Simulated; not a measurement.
A run for the program: R-wB97X-V/def2-TZVPPD on CH4S (SMILES CS) with ghost functions. Files ending in .json are basis or fitting sets from the Basis Set Exchange.

Input:
```yaml
crystal:
  periodic: [false, false, false]
  atoms:
    - {symbol: C, position_ang: [0.90059686, 0.72766348, 3.08637256]}
    - {symbol: S, position_ang: [-0.73699858, -0.07169051, 3.06999601]}
    - {symbol: H, position_ang: [0.90601075, 1.60187676, 3.73383551]}
    - {symbol: H, position_ang: [1.59349010, -0.01030070, 3.48716050]}
    - {symbol: H, position_ang: [1.21811711, 0.99783166, 2.08128226]}
    - {symbol: H, position_ang: [-1.42547954, 0.97031069, 2.57631322]}
basis:
  gaussian:
    orbitals: def2-TZVPPD.json
    ghost_atoms:
      - {symbol: H, position_ang: [0.02957959, -0.32952898, 0.15438861]}
      - {symbol: H, position_ang: [0.37830172, -0.16103389, -0.48324705]}
hamiltonian:
  xc: {name: wB97X-V}
scf: {lower_state_search: off}
```

Problem. What total energy does the run end on?

Solution. -438.6564 hartree.

Problem. How many basis functions does it have, and what does it roughly cost on one machine?

Solution. 190 functions; very roughly 6 core-seconds.
